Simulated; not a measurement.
**One shape, several levels: [S2]−**

Wanted: a comparison of 6 runs (UB2PLYP/STO-3G, UHSE06/STO-3G, UPBE0/STO-3G, UBCCD(T)/STO-3G, UCCSDT(Q)/STO-3G, UCCSD(T)/STO-3G) of [S2]−. 

The results are computed with an electronic-structure code.

31 further runs of the same task are left out: 28 that didn't finish, 3 set aside as unsound or not needed.

## Step 1: Starting point

The species is [S2]− (2 atoms), meant as a doublet with charge -1. The S2–S1 distance was set to 2.472 Å, away from the relaxed value.

Bond lengths: S1–S2 2.472 Å.

## Step 2: A single-point energy at UB2PLYP/STO-3G (run 1)

Contents of job.yaml:

```yaml
crystal:
  periodic: [false, false, false]
  atoms:
    - {symbol: S, position_ang: [1.017815, -0.864607, -0.644994]}
    - {symbol: S, position_ang: [-0.678550, 0.576410, 0.430000]}
basis:
  gaussian:
    orbitals: STO-3G
total_charge: -1
magnetization:
  spin_polarized: true
  initial_magnetization: 1
hamiltonian:
  xc: {name: B2PLYP}
correlation:
  frozen_orbitals: {S: 5}
accuracy: high
```

Started as:

```console
$ dft run job.yaml --threads 1 --pin off --max-ram 2610MiB --events-out events.jsonl --progress --plain --runs-dir runs
```

Standard output:

```text
Warning: RAYON_NUM_THREADS=1 ignored (pool sized by the plan → 1); use --threads N
Functional definition: B2PLYP
  name "B2PLYP"
  parameter a = 0.53
  parameter c = 0.27
  exchange = (1 - a)*b88_x + a*exact_x
  correlation = (1 - c)*lyp_c + c*(mp2_os + mp2_ss)
287 factors; integrals over basis functions are off by at most 8.3e-9 eV
mean field evaluation 1: about -21414.1689 eV, gradient 1.1e0 eV
mean field evaluation 2: about -21414.1666 eV, gradient 1.2e0 eV
mean field evaluation 4: about -21414.1822 eV, gradient 2.3e-2 eV
mean field evaluation 8: about -21414.1822 eV, gradient 4.6e-5 eV
mean field evaluation 16: about -21414.2334 eV, gradient 3.2e-1 eV
mean field evaluation 32: about -21414.2655 eV, gradient 1.7e-8 eV
mean field evaluation 64: about -21414.2627 eV, gradient 3.0e-1 eV
mean field -21414.26546155 eV, -786.9597406013 hartree, gradient 6.7e-9 eV, S^2 0.774903; 9 other end points of the search recorded, 0 dependent functions left out
10 core orbitals not correlated: weight in the atoms' cores, before any rotation towards them, 1.000 or more for the frozen orbitals, at most 0.000 for the correlated occupied ones
reference -21414.26547613 eV, -786.9597411374 hartree; 7, 6 occupied and 1, 2 virtual orbitals, 287 factors
second order -1.52382361 eV of doubles, -0.00000000 eV of singles
Total energy: -21414.67690851 eV, -786.9748609983 hartree
```

Wall time 3.6 s (1 thread of Arm Neoverse V1, shared host); peak memory 0.11 GiB.

## Step 3: The energy at UHSE06/STO-3G (run 2)

Contents of job.yaml:

```yaml
crystal:
  periodic: [false, false, false]
  atoms:
    - {symbol: S, position_ang: [1.017815, -0.864607, -0.644994]}
    - {symbol: S, position_ang: [-0.678550, 0.576410, 0.430000]}
basis:
  gaussian: {orbitals: STO-3G}
total_charge: -1
magnetization: {spin_polarized: true, initial_magnetization: 1}
accuracy: high
hamiltonian: {xc: {name: HSE06}}
```

Started as:

```console
$ dft run job.yaml --threads 1 --pin off --max-ram 2610MiB --events-out events.jsonl --progress --plain --runs-dir runs
```

Standard output:

```text
Warning: RAYON_NUM_THREADS=1 ignored (pool sized by the plan → 1); use --threads N
Functional definition: HSE06
  name "HSE06"
  parameter a = 0.25
  parameter omega = 0.11/bohr
  exchange = pbe_x - a*pbe_x_sr(omega) + a*exact_x_sr(omega)
  correlation = pbe_c
287 factors; integrals over basis functions are off by at most 8.3e-9 eV
51 factors; integrals over basis functions are off by at most 1.1e-9 eV
mean field evaluation 1: about -21416.3602 eV, gradient 1.5e0 eV
mean field evaluation 2: about -21416.3864 eV, gradient 3.3e-1 eV
mean field evaluation 4: about -21416.3773 eV, gradient 6.5e-2 eV
mean field evaluation 8: about -21416.3774 eV, gradient 7.4e-4 eV
mean field evaluation 16: about -21416.3778 eV, gradient 4.6e-5 eV
mean field evaluation 32: about -21416.3774 eV, gradient 1.3e-9 eV
mean field -21416.37735656 eV, -787.0373513117 hartree, gradient 1.3e-9 eV, S^2 0.750085; 5 other end points of the search recorded, 0 dependent functions left out
reference -21416.37735787 eV, -787.0373513596 hartree; 17, 16 occupied and 1, 2 virtual orbitals, 287 factors
Total energy: -21416.37735787 eV, -787.0373513596 hartree
```

Run time: 2.1 s. Hardware: 1 thread of Arm Neoverse V1, shared host; peak memory 0.11 GiB.

Runs 3 to 4 aren't shown in full; the table further down has their settings and results.

## Step 4: A single-point energy at UCCSDT(Q)/STO-3G (run 5)

Contents of in.yaml:

```yaml
crystal:
  periodic: [false, false, false]
  atoms:
    - {symbol: S, position_ang: [1.017815, -0.864607, -0.644994]}
    - {symbol: S, position_ang: [-0.678550, 0.576410, 0.430000]}
basis:
  gaussian: {orbitals: STO-3G}
total_charge: -1
magnetization: {spin_polarized: true, initial_magnetization: 1}
correlation: {method: ccsdt_q, frozen_orbitals: {S: 5}}
accuracy: high
scf: {omitted_lower_state_checks: [cluster_reference, increment]}
```

Started as:

```console
$ dft run in.yaml --threads 1 --pin off --max-ram 2610MiB --events-out events.jsonl --progress --plain --runs-dir runs
```

Standard output:

```text
Warning: RAYON_NUM_THREADS=1 ignored (pool sized by the plan → 1); use --threads N
[... 17 lines left out ...]
10 core orbitals not correlated: weight in the atoms' cores, before any rotation towards them, 1.000 or more for the frozen orbitals, at most 0.000 for the correlated occupied ones
[... 45 lines left out ...]
Total energy: -21391.83752048 eV, -786.1355289693 hartree
Checks for a lower state left out: cluster_reference, increment
```

Run time: 0.76 s. Hardware: 1 thread of Arm Neoverse V1, shared host.

## Step 5: A single-point energy at UCCSD(T)/STO-3G (run 6)

Contents of in.yaml:

```yaml
crystal:
  periodic: [false, false, false]
  atoms:
    - {symbol: S, position_ang: [1.017815, -0.864607, -0.644994]}
    - {symbol: S, position_ang: [-0.678550, 0.576410, 0.430000]}
basis:
  gaussian:
    orbitals: STO-3G
total_charge: -1
scf:
  omitted_lower_state_checks: [cluster_reference, increment]
magnetization:
  spin_polarized: true
  initial_magnetization: 1
accuracy: high
correlation:
  method: ccsd_t
  frozen_orbitals: {S: 5}
```

Started as:

```console
$ dft run in.yaml --threads 1 --pin off --max-ram 2610MiB --events-out events.jsonl --progress --plain --runs-dir runs
```

Standard output:

```text
Warning: RAYON_NUM_THREADS=1 ignored (pool sized by the plan → 1); use --threads N
[... 17 lines left out ...]
10 core orbitals not correlated: weight in the atoms' cores, before any rotation towards them, 1.000 or more for the frozen orbitals, at most 0.000 for the correlated occupied ones
[... 33 lines left out ...]
Total energy: -21391.81651449 eV, -786.1347570134 hartree
Checks for a lower state left out: cluster_reference, increment
```

It took 0.5 s on 1 thread of Arm Neoverse V1, shared host.

## Step 6: All runs side by side

| run | level | frozen core orbitals | energy (Eh) | ⟨S²⟩ | wall time |
| --- | --- | --- | --- | --- | --- |
| 1 | UB2PLYP/STO-3G | 10 | -786.974861 | 0.775 | 3.6 s |
| 2 | UHSE06/STO-3G | – | -787.037351 | 0.750 | 2.1 s |
| 3 | UPBE0/STO-3G | – | -787.050825 | 0.750 | 1.2 s |
| 4 | UBCCD(T)/STO-3G | 10 | -786.134954 | 0.915 | 0.54 s |
| 5 | UCCSDT(Q)/STO-3G | 10 | -786.135529 | 0.915 | 0.76 s |
| 6 | UCCSD(T)/STO-3G | 10 | -786.134757 | 0.915 | 0.5 s |

## Step 7: What came out

| quantity | value |
| --- | --- |
| run 6: total energy | -786.13476 Eh |
| run 6: correlation energy (10 core orbitals frozen) | -48.6 mEh |
| run 6: (T) correction | -0.24 mEh |
| run 6: ⟨S²⟩ of the reference determinant | 0.915 |
| run 6: T1 diagnostic | 0.125 |

In words: Totals of different functionals can't be ranked against each other. In runs 1, 2, 3, 4, 5, 6 the basis is minimal, so the values are rough. Spin contamination of the reference: run 4 ⟨S²⟩ = 0.91, run 5 ⟨S²⟩ = 0.91, run 6 ⟨S²⟩ = 0.91. All runs together took 8.7 s, the longest 3.6 s.
